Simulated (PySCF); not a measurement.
Predicted microwave data (CAM-B3LYP/def2-SVPD in PySCF (dipole) on a GFN2-xTB geometry, gas phase) for one isomer of C5H6O:

- Rotational constants: A = 29519, B = 1353, C = 1294 MHz
- Dipole components: |μa| = 4.27 D, |μb| = 0.82 D, |μc| = 0.00 D
- Inertial defect: 0.00 u·Å²
- κ: -1.00

**Question.** Which structure is it? (One computed conformer of each.)
A. `[CH2:1]=[CH:2]/[CH:3]=[CH:4]/[CH:5]=[O:6]` with C1–C2–C3–C4 180°, C3–C4–C5–O6 180°
B. `CC1=COC=C1` (3-methylfuran)
C. `[CH3:1][O:2][CH:3]=[C:4]1[CH:5]=[CH:6]1` with C1–O2–C3–C4 0°

**Answer.** A. It is C=C/C=C/C=O, a near-prolate asymmetric top, point group Cs. The candidates at the same level (rigid rotor, commonest isotopes):

```csv
SMILES,A (MHz),B (MHz),C (MHz),μa (D),μb (D),μc (D),Δ (u·Å²),point group,rotor
C=C/C=C/C=O,29519,1353,1294,4.27,0.82,0.00,0.00,Cs,near-prolate asymmetric top
COC=C1C=C1,9595,2500,2008,2.28,1.65,0.00,-3.20,Cs,asymmetric top
Cc1ccoc1,9052,3418,2520,0.89,0.47,0.00,-3.13,Cs,asymmetric top
```

`COC=C1C=C1` has B 85 % too high; `Cc1ccoc1` has B 153 % too high. In the right answer the mirror of this Cs structure is the ab plane, so μc vanishes by symmetry. No structure here is proved a minimum.

Timing: 3 timed runs behind this (TDDFT CAM-B3LYP/def2-SVPD; inputs of 12 atoms) took 19 to 55 s of wall time each, on one thread (processor not recorded).
